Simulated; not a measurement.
# A barrier at the coupled-cluster level

Start structure (C3H5NO, singlet), relaxed at PBE0-D4/def2-TZVP:

```
10
angstrom
H -1.1539 -1.6337 -1.4678
N -0.6466 -0.8584 -1.0772
C -0.4096 -0.8898 0.2618
C 0.4318 0.2050 0.8150
C 0.5792 1.4090 0.2783
O -0.8774 -1.7424 0.9890
H -0.0669 -0.3144 -1.6892
H 0.8795 -0.0411 1.7716
H 0.0920 1.6925 -0.6488
H 1.1718 2.1733 0.7673
```

The step: C₃H₅NO (C=CC(N)=O) → C₃H₅NO (C=CC(=N)O); bonds formed: H1–O6; bonds broken: H1–N2. Program: an electronic-structure code. Basis: def2-TZVPP and def2-QZVPP. Cores are frozen in the correlated methods. Extrapolation: Hartree–Fock as exp(−7.88 √X), correlation as X^−2.97. Energies below are by CCSD(T) at an estimated basis limit (MP2 extrapolated from triple and quadruple zeta, plus CCSD(T) − MP2 in triple zeta).

Question: What are the electronic barrier and the energy of the step, from the start structure to the end structure? (To be estimated.)

Answer: Computed: Barrier 45.11 kcal/mol; step energy 10.56 kcal/mol (uphill); reverse barrier, their difference, 34.55 kcal/mol. Barrier and step energy count from the start structure, the reverse barrier from the end structure.

The saddle point: One imaginary mode of 1924i cm⁻¹.
| pair | start (Å) | saddle (Å) | end (Å) |
| --- | --- | --- | --- |
| H1–O6 | 2.47 | 1.31 | 0.97 |
| H1–N2 | 1.01 | 1.32 | 2.25 |

Zero-point energy (harmonic, PBE0-D4): ZPE is 49.88 kcal/mol at the start and 46.51 kcal/mol at the saddle, so the barrier goes from 45.11 to 41.74 kcal/mol.

No T1 diagnostic of these runs exceeds 0.019. The restricted Hartree–Fock reference is unstable towards an unrestricted one at one or more of these structures.

For scale, one of the runs: CCSD(T)/def2-TZVPP, 225 basis functions, launched by `dft run in.yaml --threads 4 --pin off --events-out ev --progress --plain --max-ram 9574MiB`. The run took 96 s on 4 CPU threads of an Arm Neoverse V1 (shared host), with 4 GiB of host memory at its peak.
